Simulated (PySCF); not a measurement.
# Static response to an electric field

2-methylfuran, C5H6O.
SMILES with atom numbers: `[CH3:1][c:2]1[cH:3][cH:4][cH:5][o:6]1` (hydrogens: H7, H8, H9 on C1; H10 on C3; H11 on C4; H12 on C5)

Geometry (GFN2-xTB, Å), atoms numbered from 1 in this order:
```
atom  x, y, z in Å
C1     1.8996    0.1463    0.1566
C2     0.4202    0.0646    0.0265
C3    -0.4450   -0.9808    0.1538
C4    -1.7419   -0.4574   -0.0812
C5    -1.5672    0.8651   -0.3343
O6    -0.2632    1.1914   -0.2715
H7     2.1751    0.8471    0.9439
H8     2.3440    0.4967   -0.7743
H9     2.3006   -0.8336    0.3963
H10   -0.1951   -1.9964    0.3846
H11   -2.6678   -0.9950   -0.0618
H12   -2.2581    1.6512   -0.5644
```

Level: PBE0/def2-SVPD (PySCF), static field, nuclei fixed, core orbitals frozen in the response. The polarisability tensor in these axes (au):

```
x   75.16  0.17  3.27
y    0.17 60.42 -3.77
z    3.27 -3.77 42.99
```

Q: Give the principal values, the mean and the anisotropy Δα = √{½[(α1 − α2)² + (α2 − α3)² + (α1 − α3)²]}.

A: Principal values 41.90, 61.18 and 75.49 au; mean 59.52 au = 8.82 Å³ = 9.81 × 10⁻⁴⁰ C²·m²/J; Δα = 29.20 au (49 % of the mean).

Q: What is the dipole moment, and where does it point?

A: (0.32, -0.54, 0.14) D, 0.65 D in size, pointing from the negative to the positive side. Measured along this direction, the outermost atoms are H12 at the negative end and H9 at the positive end.

Q: In TDDFT the mean static polarisability is Σ f/ω² over all singlet excitations (ω in hartree). How much of it do the 8 lowest give? Their energies (eV) and oscillator strengths: 6.06, 0.0019; 6.14, 0.2312; 6.67, 0.0086; 6.85, 0.0082; 7.07, 0.0095; 7.53, 0.0066; 7.71, 0.0075; 7.80, 0.0136.

A: They add up to 5.33 au, 9.0 % of the 59.52 au; the largest single term is 4.54 au, from the state at 6.14 eV. Terms in order: 0.04, 4.54, 0.14, 0.13, 0.14, 0.09, 0.09, 0.17 au. Higher excitations give the rest. The strengths listed sum to 0.287.

Q: Directions of the eigenvectors, and the extent of the frame along each?

A: Largest value along (0.99, -0.01, 0.10), where the nuclei span 4.99 Å; middle along (0.03, 0.98, -0.20), 3.69 Å; least along (-0.10, 0.20, 0.98), 1.76 Å. The response follows the extents in order.

Q: What molar refraction does this α imply?

A: Lorentz–Lorenz: R = (4π/3)N_A α = 2.5225 cm³/(mol·Å³) × 8.82 Å³ = 22.2 cm³/mol, in the limit of long wavelengths.

Q: Traceless (Buckingham) quadrupole moment about the centre of nuclear charge: eigenvalues?

A: -5.44, -0.13, 5.57 D·Å. The values depend on the origin, since the dipole doesn't vanish. The electronic extent ⟨r²⟩ about the same centre is 499 bohr², a root-mean-square distance of 1.78 Å for the 44 electrons.

Geometry: GFN2-xTB; no solvent, vibrations or thermal averaging.

The run behind these numbers computed excited states as well. Hardware: an x86-64 server with one thread, on a shared host. Cost: 17 s.
